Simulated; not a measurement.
Nudged elastic band run: H6N3P

Input file:

```yaml
crystal:
  periodic: [false, false, false]
  atoms:
    - { symbol: "N", position_ang: [-1.028303, -0.110644, -1.110361] }
    - { symbol: P, position_ang: [0.649009, -0.196594, -0.591879] }
    - { symbol: "N", position_ang: [0.259063, -1.312251, 0.740055] }
    - { symbol: "N", position_ang: [0.840169, 1.163562, 0.505181] }
    - { symbol: H, position_ang: [-1.154531, 0.594795, -1.861422] }
    - { symbol: H, position_ang: [-1.659335, 0.173847, -0.33395] }
    - { symbol: H, position_ang: [1.145345, -1.479469, 1.266097] }
    - { symbol: H, position_ang: [0.051861, -2.240691, 0.309598] }
    - { symbol: H, position_ang: [-0.004384, 1.306433, 1.095365] }
    - { symbol: H, position_ang: [0.984106, 2.049912, -0.015783] }
basis:
  gaussian: { orbitals: STO-3G }
hamiltonian:
  xc: { name: BHLYP }
  dispersion: d4
neb:
  order_check: false
  images: 7
  f_tol: 0.05
  max_iterations: 60
  spring: 20.0
  final_atoms:
    - { symbol: "N", position_ang: [-1.17747054, 0.41552385, -0.85259222] }
    - { symbol: P, position_ang: [0.5127164, -0.08958463, -0.69531497] }
    - { symbol: "N", position_ang: [0.19520451, -1.46933974, 0.36855529] }
    - { symbol: "N", position_ang: [0.92576486, 1.05037878, 0.5960368] }
    - { symbol: H, position_ang: [-1.75465945, -0.21408594, -0.25382729] }
    - { symbol: H, position_ang: [-1.50217125, 0.21051542, -1.82039411] }
    - { symbol: H, position_ang: [0.30165878, -1.14227773, 1.35336904] }
    - { symbol: H, position_ang: [0.95804709, -2.16822404, 0.25123934] }
    - { symbol: H, position_ang: [0.06028711, 1.57756781, 0.84346284] }
    - { symbol: H, position_ang: [1.56362249, 1.77842623, 0.21236628] }
  initial_path:
    images:
      - { positions_ang: [[-1.028303, -0.110644, -1.110361], [0.649009, -0.196594, -0.591879], [0.259063, -1.312251, 0.740055], [0.840169, 1.163562, 0.505181], [-1.154531, 0.594795, -1.861422], [-1.659335, 0.173847, -0.33395], [1.145345, -1.479469, 1.266097], [0.051861, -2.240691, 0.309598], [-0.004384, 1.306433, 1.095365], [0.984106, 2.049912, -0.015783]] }
      - { positions_ang: [[-1.03883406, -0.06949254, -1.04491555], [0.60554469, -0.18209367, -0.55516726], [0.26573416, -1.32098246, 0.72664628], [0.84689951, 1.16663661, 0.51361494], [-1.19701078, 0.35903197, -1.84721017], [-1.58104987, 0.3952713, -0.49034536], [1.17287519, -1.49626721, 1.22765375], [0.05674857, -2.22924158, 0.28932182], [0.04130264, 1.27494996, 1.17020586], [0.91078995, 2.05108762, 0.0130967]] }
      - { positions_ang: [[-1.04936512, -0.02834108, -0.97947011], [0.56208039, -0.16759333, -0.51845551], [0.27240531, -1.32971392, 0.71323756], [0.85363001, 1.16971123, 0.52204887], [-1.23949057, 0.12326895, -1.83299835], [-1.50276473, 0.61669559, -0.64674072], [1.20040538, -1.51306541, 1.1892105], [0.06163615, -2.21779216, 0.26904564], [0.08698928, 1.24346691, 1.24504671], [0.8374739, 2.05226323, 0.0419764]] }
      - { positions_ang: [[-1.05989619, 0.01281038, -0.91402466], [0.51861608, -0.153093, -0.48174377], [0.27907647, -1.33844538, 0.69982883], [0.86036052, 1.17278584, 0.53048281], [-1.28197035, -0.11249408, -1.81878652], [-1.4244796, 0.83811989, -0.80313608], [1.22793557, -1.52986362, 1.15076726], [0.06652372, -2.20634275, 0.24876946], [0.13267592, 1.21198387, 1.31988757], [0.76415785, 2.05343885, 0.0708561]] }
      - { positions_ang: [[-1.07042725, 0.05396184, -0.84857921], [0.47515178, -0.13859267, -0.44503202], [0.28574762, -1.34717684, 0.68642011], [0.86709103, 1.17586045, 0.53891674], [-1.32445013, -0.3482571, -1.80457469], [-1.34619447, 1.05954418, -0.95953144], [1.25546576, -1.54666183, 1.11232401], [0.0714113, -2.19489333, 0.22849328], [0.17836256, 1.18050083, 1.39472843], [0.6908418, 2.05461446, 0.0997358]] }
      - { positions_ang: [[-1.09718807, 0.14435234, -0.84958247], [0.48454293, -0.12634066, -0.50760276], [0.26311185, -1.37771756, 0.60695391], [0.88175949, 1.14449003, 0.55319676], [-1.43200246, -0.31471431, -1.41688784], [-1.38518866, 0.84728699, -1.17474711], [1.01701402, -1.4455658, 1.17258526], [0.29307024, -2.18822601, 0.23417979], [0.1488437, 1.27976757, 1.25691203], [0.90903697, 1.98556741, 0.12789342]] }
      - { positions_ang: [[-1.1239489, 0.23474284, -0.85058572], [0.49393409, -0.11408865, -0.57017349], [0.24047607, -1.40825829, 0.5274877], [0.89642795, 1.11311961, 0.56747677], [-1.53955479, -0.28117152, -1.02920099], [-1.42418286, 0.6350298, -1.38996277], [0.77856227, -1.34446978, 1.23284652], [0.51472919, -2.18155868, 0.23986631], [0.11932484, 1.37903432, 1.11909563], [1.12723214, 1.91652035, 0.15605104]] }
      - { positions_ang: [[-1.15070972, 0.32513335, -0.85158897], [0.50332524, -0.10183664, -0.63274423], [0.21784029, -1.43879902, 0.4480215], [0.91109641, 1.0817492, 0.58175679], [-1.64710712, -0.24762873, -0.64151414], [-1.46317705, 0.42277261, -1.60517844], [0.54011052, -1.24337376, 1.29310778], [0.73638814, -2.17489136, 0.24555282], [0.08980598, 1.47830106, 0.98127923], [1.34542732, 1.84747329, 0.18420866]] }
      - { positions_ang: [[-1.17747054, 0.41552385, -0.85259222], [0.5127164, -0.08958463, -0.69531497], [0.19520451, -1.46933974, 0.36855529], [0.92576486, 1.05037878, 0.5960368], [-1.75465945, -0.21408594, -0.25382729], [-1.50217125, 0.21051542, -1.82039411], [0.30165878, -1.14227773, 1.35336904], [0.95804709, -2.16822404, 0.25123934], [0.06028711, 1.57756781, 0.84346284], [1.56362249, 1.77842623, 0.21236628]] }
```

Command:

```bash
$ dft run input.yaml --threads 1 --pin off --max-ram 2048MiB --backend cpu --events-out ev --progress --plain --runs-dir out
```

Output, in part (warnings, iteration lines, the closing report on the highest movable image, with atoms numbered from 0):

```
NEB end point (image 0): max|allowed force component| = 1.106e-2 eV/Å (the criterion of neb.relax_end_points is 1.000e-2)
NEB end point (image 8): max|allowed force component| = 7.000e-3 eV/Å (the criterion of neb.relax_end_points is 1.000e-2)
NEB iter   1: max|band force component| = 4.565e1 eV/Å  barrier→ = 14.3088 eV  barrier← = 14.4757 eV  Δτ_max = 0.1999 Å  (178 SCF iters)
NEB iter   2: max|band force component| = 2.117e1 eV/Å  barrier→ = 4.5422 eV  barrier← = 4.7092 eV  Δτ_max = 0.1977 Å  (185 SCF iters)
NEB iter   3: max|band force component| = 5.931e0 eV/Å  barrier→ = 1.0373 eV  barrier← = 1.2042 eV  Δτ_max = 0.1976 Å  (161 SCF iters)
NEB iter   4: max|band force component| = 2.970e0 eV/Å  barrier→ = 0.2965 eV  barrier← = 0.4634 eV  Δτ_max = 0.1060 Å  (159 SCF iters)
NEB iter   5: max|band force component| = 9.052e-1 eV/Å  barrier→ = 0.2057 eV  barrier← = 0.3727 eV  Δτ_max = 0.1484 Å  (168 SCF iters)
NEB iter   6: max|band force component| = 4.789e-1 eV/Å  barrier→ = 0.1988 eV  barrier← = 0.3657 eV  CI = image 3  Δτ_max = 0.0641 Å  (168 SCF iters)
NEB iter   7: max|band force component| = 2.748e-1 eV/Å  barrier→ = 0.1973 eV  barrier← = 0.3642 eV  CI = image 3  Δτ_max = 0.0968 Å  (174 SCF iters)
NEB iter   8: max|band force component| = 2.577e-1 eV/Å  barrier→ = 0.1931 eV  barrier← = 0.3600 eV  CI = image 3  Δτ_max = 0.1976 Å  (170 SCF iters)
NEB iter   9: max|band force component| = 3.243e-1 eV/Å  barrier→ = 0.1832 eV  barrier← = 0.3502 eV  CI = image 3  Δτ_max = 0.1004 Å  (160 SCF iters)
NEB iter  10: max|band force component| = 1.560e-1 eV/Å  barrier→ = 0.1766 eV  barrier← = 0.3436 eV  CI = image 3  Δτ_max = 0.2000 Å  (165 SCF iters)
NEB iter  11: max|band force component| = 2.458e-1 eV/Å  barrier→ = 0.1657 eV  barrier← = 0.3327 eV  CI = image 3  Δτ_max = 0.1000 Å  (161 SCF iters)
NEB iter  12: max|band force component| = 2.566e-1 eV/Å  barrier→ = 0.1668 eV  barrier← = 0.3338 eV  CI = image 3  Δτ_max = 0.0500 Å  (169 SCF iters)
NEB iter  13: max|band force component| = 1.266e-1 eV/Å  barrier→ = 0.1672 eV  barrier← = 0.3341 eV  CI = image 3  Δτ_max = 0.1000 Å  (172 SCF iters)
NEB iter  14: max|band force component| = 8.245e-2 eV/Å  barrier→ = 0.1666 eV  barrier← = 0.3335 eV  CI = image 3  Δτ_max = 0.0998 Å  (164 SCF iters)
NEB iter  15: max|band force component| = 9.364e-2 eV/Å  barrier→ = 0.1665 eV  barrier← = 0.3334 eV  CI = image 3  Δτ_max = 0.0500 Å  (157 SCF iters)
NEB iter  16: max|band force component| = 4.785e-2 eV/Å  barrier→ = 0.1664 eV  barrier← = 0.3334 eV  CI = image 3  Δτ_max = 0.0000 Å  (296 SCF iters)
Total energy: -13689.27177178 eV, -503.0714586914 hartree
Atom 0 at    -1.106936     0.173125    -0.785121 Å, force     0.000066    -0.002391    -0.009725 eV/Å
Atom 1 at     0.657303     0.019077    -0.474504 Å, force    -0.002166    -0.001343    -0.000756 eV/Å
Atom 2 at     0.447205    -1.325955     0.674956 Å, force     0.000511    -0.001736    -0.003241 eV/Å
Atom 3 at     0.802694     1.256524     0.761767 Å, force     0.003313     0.000963     0.003889 eV/Å
Atom 4 at    -1.403181    -0.679480    -1.314721 Å, force    -0.000841     0.001590     0.004850 eV/Å
Atom 5 at    -1.219011     0.925283    -1.503903 Å, force     0.002153     0.000402     0.004644 eV/Å
Atom 6 at     1.347394    -1.852592     0.715064 Å, force    -0.000553     0.001721     0.000445 eV/Å
Atom 7 at    -0.215839    -2.010157     0.248791 Å, force     0.000291     0.000396     0.001850 eV/Å
Atom 8 at    -0.047090     1.245824     1.363036 Å, force    -0.001729    -0.000473    -0.000738 eV/Å
Atom 9 at     0.820462     2.197251     0.317536 Å, force    -0.001046     0.000870    -0.001218 eV/Å
Dipole moment:    -0.023663    -0.112326    -0.661966 e Å
```

It converged. Another band between the same ends (7 images) ends at a top of the same energy, where a vibrational analysis finds 1 clearly imaginary mode. Limits of this set-up: minimal basis.

Final band (atoms are numbered from 1 in the order of the input):

| image | path coordinate (Å) | energy (kJ/mol) | dihedral H5–N1–P2–N4 (°) |
| --- | --- | --- | --- |
| 0 | 0.00 | 0.0 | 80 |
| 1 | 1.22 | 3.3 | 100 |
| 2 | 2.45 | 7.5 | 154 |
| 3 | 3.67 | 16.1 | -165 |
| 4 | 4.25 | 12.3 | -145 |
| 5 | 4.84 | 2.4 | -121 |
| 6 | 5.42 | -8.4 | -100 |
| 7 | 6.00 | -14.0 | -93 |
| 8 | 6.59 | -16.1 | -94 |

Run time: 3 min on 1 thread of Arm Neoverse V1, on a shared host, peak memory 0.093 GiB.
